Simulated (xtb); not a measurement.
Input for xtb (ammonia in a triplet state, which is an excited state, at a fixed geometry):
```
$ xtb mol.xyz --gfn 1 --chrg 0 --uhf 2 --json

# file mol.xyz
4

N     -0.00088861     0.00220129     0.11002386
H      0.01587655     0.93846578    -0.27548989
H      0.81249024    -0.48875726    -0.24050098
H     -0.82214652    -0.46511757    -0.25417613
```

**Question.** Give the total energy at the level GFN1-xTB (xtb).

**Answer.** -4.5192 Eh

**Question.** Predict the Mulliken charges of this triplet in atom order from GFN1-xTB.

**Answer.** N1 0.00, H2 0.00, H3 0.00, H4 0.00

**Question.** What dipole moment does GFN1-xTB give for this triplet?

**Answer.** 0.30 D
